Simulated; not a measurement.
Write a Python script for the DFT code, driven from Python that makes a short molecular-dynamics run of CH₄S₃, SMILES CSSS. Settings: BLYP, def2-SVP basis, multiplicity 1.

```xyz
8

C    -0.3197    1.2921   -0.4092
S     0.8252    0.5840    0.7087
S     1.2244   -1.1754   -0.2621
S    -0.1456   -2.4565    0.3431
H     0.0799    1.4850   -1.4248
H    -0.6691    2.3265   -0.0258
H    -1.2350    0.7158   -0.5057
H     0.3319   -2.8285    1.5199
```

The script, `md_ch4s3.py`:
```python
"""Molecular dynamics of one CH4S3 molecule."""

import dft as az
import numpy as np

geometry = (
    az.Crystal.molecule()
    .atom("C", (-0.3197, 1.2921, -0.4092))
    .atom("S", (0.8252, 0.584, 0.7087))
    .atom("S", (1.2244, -1.1754, -0.2621))
    .atom("S", (-0.1456, -2.4565, 0.3431))
    .atom("H", (0.0799, 1.485, -1.4248))
    .atom("H", (-0.6691, 2.3265, -0.0258))
    .atom("H", (-1.235, 0.7158, -0.5057))
    .atom("H", (0.3319, -2.8285, 1.5199))
)

calc = geometry.calculation()
calc = calc.basis(gaussian="def2-SVP").functional("blyp")
calc = calc.md("nvt_langevin", timestep=0.5, steps=40, temperature=300, initial_velocities="maxwell_boltzmann", seed=10, friction=0.05)
frames = []
res = calc.session().plan().execute(on_event=lambda e: frames.append(e["data"]) if e["event"] == "md_step" else None)
print("t (fs)   E_pot (eV)      E_kin (eV)   T (K)   d(0-1) (A)")
for f in frames[::1]:
    xyz = np.array(f["positions_ang"])
    print(f"{f['time_fs']:6.2f} {f['lagrangian_ev']:14.5f} {f['e_kin_ev']:10.5f} {f['temperature_k']:8.1f} {np.linalg.norm(xyz[0] - xyz[1]):9.4f}")
print("mean temperature", round(float(np.mean([f["temperature_k"] for f in frames])), 1), "K")
```

Running `python md_ch4s3.py` prints:
```text
t (fs)   E_pot (eV)      E_kin (eV)   T (K)   d(0-1) (A)
  0.00   -33596.05086    0.27145    262.5    1.7498
  0.50   -33596.04394    0.28571    276.3    1.7471
  1.00   -33596.03717    0.27307    264.1    1.7452
  1.50   -33596.02956    0.27630    267.2    1.7440
  2.00   -33596.02055    0.24872    240.5    1.7435
  2.50   -33596.00995    0.25086    242.6    1.7434
  3.00   -33595.99407    0.29332    283.7    1.7436
  3.50   -33595.97806    0.25226    243.9    1.7445
  4.00   -33595.97530    0.24699    238.9    1.7454
  4.50   -33595.99156    0.25063    242.4    1.7470
  5.00   -33596.01695    0.25480    246.4    1.7489
  5.50   -33596.03829    0.25805    249.5    1.7512
  6.00   -33596.05365    0.24776    239.6    1.7538
  6.50   -33596.06346    0.23756    229.7    1.7566
  7.00   -33596.07053    0.25648    248.0    1.7593
  7.50   -33596.07358    0.28411    274.7    1.7616
  8.00   -33596.07822    0.32483    314.1    1.7638
  8.50   -33596.08479    0.29459    284.9    1.7665
  9.00   -33596.09210    0.27783    268.7    1.7694
  9.50   -33596.10251    0.28427    274.9    1.7729
 10.00   -33596.11664    0.33055    319.7    1.7768
 10.50   -33596.13346    0.29790    288.1    1.7800
 11.00   -33596.15480    0.33335    322.4    1.7826
 11.50   -33596.17812    0.35032    338.8    1.7852
 12.00   -33596.19427    0.32450    313.8    1.7876
 12.50   -33596.20134    0.35626    344.5    1.7903
 13.00   -33596.19934    0.37866    366.2    1.7931
 13.50   -33596.18854    0.38545    372.7    1.7954
 14.00   -33596.17390    0.39968    386.5    1.7969
 14.50   -33596.16242    0.39010    377.2    1.7979
 15.00   -33596.16158    0.39334    380.4    1.7991
 15.50   -33596.17345    0.41608    402.4    1.8012
 16.00   -33596.19385    0.41360    400.0    1.8036
 16.50   -33596.21571    0.42688    412.8    1.8062
 17.00   -33596.23287    0.47697    461.3    1.8097
 17.50   -33596.23846    0.48628    470.3    1.8131
 18.00   -33596.23565    0.48235    466.4    1.8161
 18.50   -33596.22561    0.52461    507.3    1.8196
 19.00   -33596.21304    0.45988    444.7    1.8240
 19.50   -33596.20875    0.44901    434.2    1.8289
 20.00   -33596.21805    0.51935    502.2    1.8348
mean temperature 329.4 K
```

Reading the output:
- Total energies depend on the basis set; only differences at equal settings carry meaning.
- The trajectory is only some femtoseconds long, so its temperature is not equilibrated; where the script doesn't relax first, it starts from a rough generated geometry.
- The printed temperature counts all 3N degrees of freedom under Langevin dynamics, so the first row lies under the target.
- Wall time of the script: 110 s on 1 thread of Arm Neoverse V1 (shared host), peak memory 0.19 GiB.
